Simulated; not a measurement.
Reaction (substitution at a C–N bond): `CC(N)F` + `C#CO` → `C#COC(C)F` + NH₃

Program: an electronic-structure code. Geometries: PBE0-D4/def2-TZVP. ΔE: electronic, gas phase. CCSD(T)/CBS adds triple-zeta CCSD(T) − MP2 to the extrapolated MP2 energy (def2 sets, frozen cores). This one scheme is used for every species. Functionals use def2-TZVPP. One conformer a species, not always the lowest.

| level | ΔE (kJ/mol) |
| --- | --- |
| PBE-D4 | 18.6 |
| r2SCAN-D4 | 14.9 |

What does CCSD(T)/CBS give? (Estimate.)

The program gave: +15.4 kJ/mol. The listed levels differ from it by 3.2, -0.5 kJ/mol.

Largest T1 diagnostic among the species: 0.013.

The D4 term adds −3.1 kJ/mol with B3LYP and −2.0 kJ/mol with PBE0; it sums over pairs of atoms, weighted by their polarisabilities, and B3LYP, whose exchange is more repulsive, gets the larger term.

B3LYP here is the variant with VWN-RPA as its local correlation; programs differ in this.

CCSD(T)/CBS has its own doubt, a few kJ/mol and more with outer-core shells, so smaller differences from it don't rank the levels.

Wall-clock times of runs on species here (4 to 11 atoms): PBE0-D4/def2-TZVPP single point (4 runs), 0.45 to 3.1 s each; CCSD(T)/def2-TZVPP single point (4 runs), 1.6 s to 2.8 min each. They ran on 2 to 4 threads of AMD EPYC 7R13 or Arm Neoverse V2. The hosts were shared, and the program was a development build.
